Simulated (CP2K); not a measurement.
# One shape, several levels: SOF2 (thionyl fluoride)

Aim: a comparison of 3 runs (B3LYP/aug-cc-pVDZ, PBE0/aug-cc-pVDZ, wB97X/aug-cc-pVDZ) of SOF2 (thionyl fluoride). 

The calculation is run with CP2K 2026.2.

## Step 1: Starting point

SOF2 has 4 atoms, charge 0, and is taken as a singlet. As SMILES, `O=S(F)F`. The shape is that of a PBE0-D4/def2-TZVP optimisation.

Bond lengths: O1–S2 1.419 Å, S2–F3 1.588 Å, S2–F4 1.588 Å. Angles: O1–S2–F3 106.5°, O1–S2–F4 106.4°, F3–S2–F4 93.0°.

## Step 2: A single-point energy at B3LYP/aug-cc-pVDZ (run 1)

calc.inp reads:

```
&GLOBAL
    PROJECT calc
    RUN_TYPE ENERGY
    PRINT_LEVEL MEDIUM
&END GLOBAL

&FORCE_EVAL
    METHOD Quickstep
    &DFT
        BASIS_SET_FILE_NAME ./aug_cc_pvdz.basis
        POTENTIAL_FILE_NAME POTENTIAL
        CHARGE 0
        MULTIPLICITY 1
        &QS
            METHOD GAPW
            EPS_DEFAULT 1.0E-10
        &END QS
        &MGRID
            CUTOFF 280
            REL_CUTOFF 50
            NGRIDS 4
        &END MGRID
        &POISSON
            PERIODIC NONE
            POISSON_SOLVER MULTIPOLE
        &END POISSON
        &SCF
            SCF_GUESS ATOMIC
            EPS_SCF 1.0E-07
            MAX_SCF 80
            ADDED_MOS 5
            &DIAGONALIZATION
                ALGORITHM STANDARD
            &END DIAGONALIZATION
            &MIXING
                METHOD DIRECT_P_MIXING
                ALPHA 0.4
            &END MIXING
        &END SCF
        &XC
            &XC_FUNCTIONAL
                &HYB_GGA_XC_B3LYP
                &END HYB_GGA_XC_B3LYP
            &END XC_FUNCTIONAL
            # exact exchange
            &HF
                FRACTION 0.2
                &SCREENING
                    EPS_SCHWARZ 1.0E-10
                    SCREEN_ON_INITIAL_P F
                &END SCREENING
                &INTERACTION_POTENTIAL
                    POTENTIAL_TYPE COULOMB
                &END INTERACTION_POTENTIAL
                &MEMORY
                    MAX_MEMORY 1050
                &END MEMORY
            &END HF
        &END XC
        &PRINT
            &MOMENTS
                PERIODIC F
                REFERENCE COM
                MAX_MOMENT 1
            &END MOMENTS
            &MO ON
                ENERGIES T
                OCCUPATION_NUMBERS T
                NDIGITS 6
                &EACH
                    QS_SCF 0
                &END EACH
                ADD_LAST NUMERIC
            &END MO
            &LOWDIN ON
            &END LOWDIN
            &HIRSHFELD OFF
            &END HIRSHFELD
            &MO_MOLDEN ON
                NDIGITS 8
            &END MO_MOLDEN
        &END PRINT
    &END DFT
    # structure
    &SUBSYS
        &CELL
            ABC [angstrom] 10.7 9.8 10.9
            PERIODIC NONE
        &END CELL
        &COORD
            UNIT bohr
            O      1.7619806     0.1258558    -1.9233632
            S     -0.2859156    -0.8054013    -0.4643057
            F     -2.1248081     1.5197177     0.0007559
            F      0.6487430    -0.8401722     2.3869131
        &END COORD
        &TOPOLOGY
            &CENTER_COORDINATES
            &END CENTER_COORDINATES
        &END TOPOLOGY
        &KIND O
            BASIS_SET aug-cc-pVDZ
            POTENTIAL ALL
            LEBEDEV_GRID 194
            RADIAL_GRID 100
        &END KIND
        &KIND S
            BASIS_SET aug-cc-pVDZ
            POTENTIAL ALL
            LEBEDEV_GRID 194
            RADIAL_GRID 100
        &END KIND
        &KIND F
            BASIS_SET aug-cc-pVDZ
            POTENTIAL ALL
            LEBEDEV_GRID 194
            RADIAL_GRID 100
        &END KIND
    &END SUBSYS
&END FORCE_EVAL
```

On the command line:

```
OMP_NUM_THREADS=1 cp2k.psmp calc.inp > calc.out
```

Log:

```text
CP2K| version string:                                       CP2K version 2026.2
[...]
 GLOBAL| Method name                                                        CP2K
[...]
 GLOBAL| Run type                                                         ENERGY
[...]
 DFT| Spin restricted Kohn-Sham (RKS) calculation                            RKS
 DFT| Multiplicity                                                             1
[...]
 DFT| Charge                                                                   0
[...]
 FUNCTIONAL| HYB_GGA_XC_B3LYP:
[...]
 QS| Method:                                                                GAPW
[...]
 QS| Density cutoff [a.u.]:                                                140.0
[...]
 QS| Relative density cutoff [a.u.]:                                        25.0
[...]
                             - Atoms:                                          4
[...]
                             - Spherical basis functions:                     96
[...]
 Number of electrons:                                                         42
[...]
     1 P_Mix/Diag. 0.40E+00    9.7     0.72903213      -673.9612859555 -6.74E+02
[...]
    17 DIIS/Diag.  0.88E-07    1.7     0.00000009      -673.1079568818 -1.14E-12
  *** SCF run converged in    17 steps ***
[...]
  Overlap energy of the core charge distribution:               0.00000183903952
  Self energy of the core charge distribution:               -453.98039172630496
  Core Hamiltonian energy:                                   -243.90483413100799
  Hartree energy:                                              66.57578237699272
  Exchange-correlation energy:                                -12.96690675785541
  Hartree-Fock Exchange energy:                               -10.66876786227670
[...]
 ENERGY| Total FORCE_EVAL ( QS ) energy [hartree]           -673.107956881799282
[...]
```

It took 38 s on 1 thread of Arm Neoverse V1, shared host; peak memory 0.69 GiB.

## Step 3: A single-point energy at PBE0/aug-cc-pVDZ (run 2)

molecule.xyz reads:

```xyz
4

O      0.932400     0.066600    -1.017800
S     -0.151300    -0.426200    -0.245700
F     -1.124400     0.804200     0.000400
F      0.343300    -0.444600     1.263100
```

molecule.inp reads:

```
&FORCE_EVAL
  METHOD Quickstep
  &DFT
    BASIS_SET_FILE_NAME ./aug_cc_pvdz.basis
    POTENTIAL_FILE_NAME POTENTIAL
    CHARGE 0
    MULTIPLICITY 1
    &QS
      METHOD GAPW
      EPS_DEFAULT 1.0E-10
    &END
    &MGRID
      CUTOFF 280
      REL_CUTOFF 50
      NGRIDS 4
    &END
    &POISSON
      PERIODIC NONE
      POISSON_SOLVER MULTIPOLE
    &END
    &SCF
      SCF_GUESS ATOMIC
      EPS_SCF 1.0E-07
      MAX_SCF 100
      ADDED_MOS 3
      &DIAGONALIZATION
        ALGORITHM STANDARD
      &END
      &MIXING
        METHOD DIRECT_P_MIXING
        ALPHA 0.4
      &END
    &END
    &XC
      &XC_FUNCTIONAL
        &HYB_GGA_XC_PBEH
        &END
      &END
      &HF
        FRACTION 0.25
        &SCREENING
          EPS_SCHWARZ 1.0E-10
          SCREEN_ON_INITIAL_P F
        &END
        &INTERACTION_POTENTIAL
          POTENTIAL_TYPE COULOMB
        &END
        &MEMORY
          MAX_MEMORY 1050
        &END
      &END
    &END
    &PRINT
      &MOMENTS
        PERIODIC F
        REFERENCE COM
        MAX_MOMENT 1
      &END
      &MO ON
        ENERGIES T
        OCCUPATION_NUMBERS T
        NDIGITS 6
        &EACH
          QS_SCF 0
        &END
        ADD_LAST NUMERIC
      &END
      &LOWDIN ON
      &END
      &HIRSHFELD OFF
      &END
    &END
  &END
  &SUBSYS
    &CELL
      ABC [angstrom] 10.7 9.8 10.9
      PERIODIC NONE
    &END
    &TOPOLOGY
      COORD_FILE_NAME molecule.xyz
      COORD_FILE_FORMAT XYZ
      &CENTER_COORDINATES
      &END
    &END
    &KIND O
      BASIS_SET aug-cc-pVDZ
      POTENTIAL ALL
      LEBEDEV_GRID 194
      RADIAL_GRID 100
    &END
    &KIND S
      BASIS_SET aug-cc-pVDZ
      POTENTIAL ALL
      LEBEDEV_GRID 194
      RADIAL_GRID 100
    &END
    &KIND F
      BASIS_SET aug-cc-pVDZ
      POTENTIAL ALL
      LEBEDEV_GRID 194
      RADIAL_GRID 100
    &END
  &END
&END
&GLOBAL
  PROJECT_NAME molecule
  RUN_TYPE ENERGY
  PRINT_LEVEL MEDIUM
&END
```

On the command line:

```
OMP_NUM_THREADS=1 cp2k.psmp molecule.inp > molecule.out
```

Log:

```text
CP2K| version string:                                       CP2K version 2026.2
[...]
 GLOBAL| Method name                                                        CP2K
[...]
 GLOBAL| Run type                                                         ENERGY
[...]
 DFT| Spin restricted Kohn-Sham (RKS) calculation                            RKS
 DFT| Multiplicity                                                             1
[...]
 DFT| Charge                                                                   0
[...]
 FUNCTIONAL| HYB_GGA_XC_PBEH:
[...]
 QS| Method:                                                                GAPW
[...]
 QS| Density cutoff [a.u.]:                                                140.0
[...]
 QS| Relative density cutoff [a.u.]:                                        25.0
[...]
                             - Atoms:                                          4
[...]
                             - Spherical basis functions:                     96
[...]
 Number of electrons:                                                         42
[...]
     1 P_Mix/Diag. 0.40E+00    9.6     0.73443710      -673.5512076461 -6.74E+02
[...]
    16 DIIS/Diag.  0.35E-07    1.5     0.00000005      -672.6944581896  4.55E-13
  *** SCF run converged in    16 steps ***
[...]
  Overlap energy of the core charge distribution:               0.00000183903925
  Self energy of the core charge distribution:               -453.98039172630496
  Core Hamiltonian energy:                                   -244.05077642493657
  Hartree energy:                                              66.70099414601412
  Exchange-correlation energy:                                -12.16807931434761
  Hartree-Fock Exchange energy:                               -13.33606155431020
[...]
 ENERGY| Total FORCE_EVAL ( QS ) energy [hartree]           -672.694458189642091
[...]
```

It took 33 s on 1 thread of Arm Neoverse V1, shared host; peak memory 0.69 GiB.

## Step 4: A single-point energy at wB97X/aug-cc-pVDZ (run 3)

run.inp reads:

```
&GLOBAL
    PROJECT run
    RUN_TYPE ENERGY
    PRINT_LEVEL MEDIUM
&END GLOBAL
&FORCE_EVAL
    METHOD QS
    &DFT
        BASIS_SET_FILE_NAME ./aug_cc_pvdz.basis
        POTENTIAL_FILE_NAME POTENTIAL
        CHARGE 0
        MULTIPLICITY 1
        # Quickstep
        &QS
            METHOD GAPW
            EPS_DEFAULT 1.0E-10
        &END QS
        &MGRID
            CUTOFF 280
            REL_CUTOFF 50
            NGRIDS 4
        &END MGRID
        # isolated system
        &POISSON
            PERIODIC NONE
            POISSON_SOLVER MULTIPOLE
        &END POISSON
        # self-consistent field
        &SCF
            SCF_GUESS ATOMIC
            EPS_SCF 1.0E-07
            MAX_SCF 100
            ADDED_MOS 3
            &DIAGONALIZATION
                ALGORITHM STANDARD
            &END DIAGONALIZATION
            &MIXING
                METHOD DIRECT_P_MIXING
                ALPHA 0.4
            &END MIXING
        &END SCF
        &XC
            &XC_FUNCTIONAL
                &HYB_GGA_XC_WB97X
                &END HYB_GGA_XC_WB97X
            &END XC_FUNCTIONAL
            &HF
                FRACTION 1.0
                &SCREENING
                    EPS_SCHWARZ 1.0E-10
                    SCREEN_ON_INITIAL_P F
                &END SCREENING
                &INTERACTION_POTENTIAL
                    POTENTIAL_TYPE MIX_CL
                    SCALE_COULOMB 0.157706
                    SCALE_LONGRANGE 0.842294
                    OMEGA 0.3
                &END INTERACTION_POTENTIAL
                &MEMORY
                    MAX_MEMORY 1050
                &END MEMORY
            &END HF
        &END XC
        # extra output
        &PRINT
            &MOMENTS
                PERIODIC F
                REFERENCE COM
                MAX_MOMENT 1
            &END MOMENTS
            &MO ON
                ENERGIES T
                OCCUPATION_NUMBERS T
                NDIGITS 6
                &EACH
                    QS_SCF 0
                &END EACH
                ADD_LAST NUMERIC
            &END MO
            &LOWDIN ON
            &END LOWDIN
            &HIRSHFELD OFF
            &END HIRSHFELD
            &MO_MOLDEN ON
                NDIGITS 8
            &END MO_MOLDEN
        &END PRINT
    &END DFT
    &SUBSYS
        # vacuum box
        &CELL
            ABC [angstrom] 10.7 9.8 10.9
            PERIODIC NONE
        &END CELL
        &COORD
            O      0.932400     0.066600    -1.017800
            S     -0.151300    -0.426200    -0.245700
            F     -1.124400     0.804200     0.000400
            F      0.343300    -0.444600     1.263100
        &END COORD
        &TOPOLOGY
            &CENTER_COORDINATES
            &END CENTER_COORDINATES
        &END TOPOLOGY
        &KIND O
            BASIS_SET aug-cc-pVDZ
            POTENTIAL ALL
            LEBEDEV_GRID 194
            RADIAL_GRID 100
        &END KIND
        &KIND S
            BASIS_SET aug-cc-pVDZ
            POTENTIAL ALL
            LEBEDEV_GRID 194
            RADIAL_GRID 100
        &END KIND
        &KIND F
            BASIS_SET aug-cc-pVDZ
            POTENTIAL ALL
            LEBEDEV_GRID 194
            RADIAL_GRID 100
        &END KIND
    &END SUBSYS
&END FORCE_EVAL
```

On the command line:

```
OMP_NUM_THREADS=1 cp2k.psmp -i run.inp > run.out 2>&1
```

Log:

```text
CP2K| version string:                                       CP2K version 2026.2
[...]
 GLOBAL| Method name                                                        CP2K
[...]
 GLOBAL| Run type                                                         ENERGY
[...]
 DFT| Spin restricted Kohn-Sham (RKS) calculation                            RKS
 DFT| Multiplicity                                                             1
[...]
 DFT| Charge                                                                   0
[...]
 FUNCTIONAL| HYB_GGA_XC_WB97X:
[...]
 QS| Method:                                                                GAPW
[...]
 QS| Density cutoff [a.u.]:                                                140.0
[...]
 QS| Relative density cutoff [a.u.]:                                        25.0
[...]
                             - Atoms:                                          4
[...]
                             - Spherical basis functions:                     96
[...]
 Number of electrons:                                                         42
[...]
     1 P_Mix/Diag. 0.40E+00    9.4     0.74491802      -673.8588884587 -6.74E+02
[...]
    18 DIIS/Diag.  0.44E-07    1.2     0.00000005      -673.0278051181  0.00E+00
  *** SCF run converged in    18 steps ***
[...]
  Overlap energy of the core charge distribution:               0.00000183903925
  Self energy of the core charge distribution:               -453.98039172630496
  Core Hamiltonian energy:                                   -244.02795904151560
  Hartree energy:                                              66.68811560355144
  Exchange-correlation energy:                                 -9.96411335125790
  Hartree-Fock Exchange energy:                               -14.11643421491008
[...]
 ENERGY| Total FORCE_EVAL ( QS ) energy [hartree]           -673.027805118149558
[...]
```

Run time: 32 s. Hardware: 1 thread of Arm Neoverse V1, shared host; peak memory 0.69 GiB.

## Step 5: All runs side by side

```csv
run,level,iteration cap,properties,energy (Eh),dipole moment (D),HOMO energy (eV),LUMO energy (eV),wall time
1,B3LYP/aug-cc-pVDZ,80,"(lowdin, molden)",-673.107957,1.74,-9.49,-1.61,38 s
2,PBE0/aug-cc-pVDZ,100,(lowdin),-672.694458,1.70,-9.70,-1.32,33 s
3,wB97X/aug-cc-pVDZ,100,"(lowdin, molden)",-673.027805,1.75,-12.15,0.94,32 s
```

## Step 6: Outcome

```
            quantity          value
 run 3: total energy  -673.02781 Eh
run 3: dipole moment         1.75 D
  run 3: HOMO energy      -12.15 eV
  run 3: LUMO energy        0.94 eV
run 3: HOMO–LUMO gap       13.09 eV
```

What this shows: The dipole moment (its size) runs from 1.70 D (PBE0/aug-cc-pVDZ) to 1.75 D (wB97X/aug-cc-pVDZ). The HOMO–LUMO gap runs from 7.88 eV (B3LYP/aug-cc-pVDZ) to 13.09 eV (wB97X/aug-cc-pVDZ). Totals of different functionals can't be ranked against each other. All runs together took 1.7 min, the longest 38 s.
